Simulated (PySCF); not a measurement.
Magnetic shielding above rings: a mixed set.

NICS = −σ at a ghost point: NICS(0) at the centroid of the ring atoms, NICS(1) 1 Å to either side along the normal of their mean plane, zz for the tensor component along that normal. Level: GIAO PBE0/pcSseg-1 (PySCF, non-relativistic, gas phase) on the GFN2-xTB geometries, one conformer each. Atom numbers follow the mapped SMILES.

Question: Order these rings by mean NICS(1)zz, lowest (most negative) first (ppm).
A. ring N4–N5–C6–C7–N9 in `[CH3:1][CH2:2][CH2:3][n:4]1[n:5][cH:6][c:7]([SiH3:8])[n:9]1`
B. ring C7–N8–C9–N10–C11–N12 in `[F:1][C:2]([F:3])([F:4])[C:5]#[C:6][c:7]1[n:8][cH:9][n:10][cH:11][n:12]1`
C. ring Si4–C5–C6 in `[CH:1]#[C:2][CH2:3][Si@@H:4]1[CH2:5][C@H:6]1[F:7]`
D. ring C2–C3–C4–C6–C7–C8 in `[CH3:1][c:2]1[cH:3][c:4]([NH2:5])[cH:6][cH:7][c:8]1[Cl:9]`
E. ring C4–C5–O6 in `[CH3:1][CH2:2][O:3][C@H:4]1[CH2:5][O:6]1`
F. ring C2–C3–C4–C5–C9–C10 in `[NH2:1][c:2]1[cH:3][cH:4][c:5]([N+:6](=[O:7])[O-:8])[cH:9][cH:10]1`
G. ring C5–C6–N7–N8–N9 in `[CH3:1][Si:2]([CH3:3])([CH3:4])[c:5]1[cH:6][n:7][n:8][nH:9]1`

Answer: G (-36.0), A (-34.3), B (-24.5), D (-23.0), F (-21.5), E (-19.1), C (-14.9).

```tsv
SMILES	ring	NICS(0)	NICS(1)	NICS(1)zz	HOMA	rms pucker (Å)	ring atoms with four or more neighbours
C[Si](C)(C)c1cnn[nH]1	5-membered ring with 3 N; formal bonds all aromatic	-13.9	-14.0	-36.0	0.95	0.00	0
CCCn1ncc([SiH3])n1	5-membered ring with 3 N; formal bonds all aromatic	-13.1	-13.5	-34.3	0.98	0.00	0
FC(F)(F)C#Cc1ncncn1	6-membered ring with 3 N; formal bonds all aromatic	-4.4	-10.2	-24.5	0.99	0.00	0
Cc1cc(N)ccc1Cl	6-membered carbocycle; formal bonds all aromatic	-8.7	-9.9	-23.0	0.99	0.00	0
Nc1ccc([N+](=O)[O-])cc1	6-membered carbocycle; formal bonds all aromatic	-7.9	-9.5	-21.5	0.96	0.00	0
CCO[C@H]1CO1	3-membered ring with O; formal bonds all single	-43.9	-6.1	-19.1	–	0.00	2
C#CC[Si@@H]1C[C@H]1F	3-membered ring with Si; formal bonds all single	-21.7	-7.2	-14.9	–	0.00	3
```

NICS(0) gives another order. The isotropic NICS(1) gives another order. HOMA uses Krygowski's 1993 parameters; it is left out where a ring has a four-coordinate atom, a triple bond, no multiple bond or a kind of bond without parameters. NICS(1) and NICS(1)zz are means over the two faces.

Time and hardware: 7 timed runs behind this (PBE0/pcSseg-1 NMR shielding; inputs of 14 to 20 atoms) took 21 s to 1.9 min of wall time each (median 48 s), on one thread of various Arm Neoverse and Intel Xeon processors (where recorded). Some machines were shared with other jobs.
